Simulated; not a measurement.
The gradient vanishes at this geometry of OH2 (point group D∞h).

```xyz
3

O      0.0000     0.0000     0.0000
H      0.0000     0.0000     0.9248
H      0.0000     0.0000    -0.9248
```
Charge 0, spin multiplicity 1.

Task: Minimum or saddle, according to Hartree-Fock/cc-pVDZ, restricted?

Result: Saddle of order 2, 1769i, 1769i cm⁻¹. Vibrational wavenumbers (cm⁻¹): 1769i, 1769i, 4285, 4702. The lowest imaginary mode moves mainly H2, H3. Stepping along it and relaxing lowers the energy by 35.0 kcal/mol: the bonds are kept, in a shape that is bent, 105° (that point against this one: sorted bond angles differing by up to 75°), and the point group is then C2v (minimum).
